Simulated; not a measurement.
```xyz
9

O     0.843    0.967   -0.033
C    -0.245    0.386   -0.634
S     0.158   -1.104   -1.596
S    -1.590   -0.087    0.534
S    -0.523   -1.058    1.969
H     1.234    0.301    0.552
H    -0.710    1.136   -1.276
H     1.144   -0.528   -2.309
H    -0.311   -0.013    2.794
```

The species carries charge 0 and has multiplicity 1.

(1) List the PBE0/def2-TZVPP orbital energies in eV. (Best estimate.)

Answers

(1) Computed: Occupied: -2423.50, -2423.36, -2422.62, -523.59, -281.59, -218.77, -218.62, -217.95, -162.63, -162.53, -162.49, -162.39, -162.38, -162.22, -161.80, -161.71, -161.56, -30.00, -23.24, -21.66, -19.43, -17.57, -14.66, -13.83, -12.85, -11.83, -11.54, -10.39, -9.83, -8.81, -7.77, -7.55, -7.21. Lowest empty: -0.95, 0.02, 0.53, 0.81, 1.50, 1.78, 2.06, 3.44.
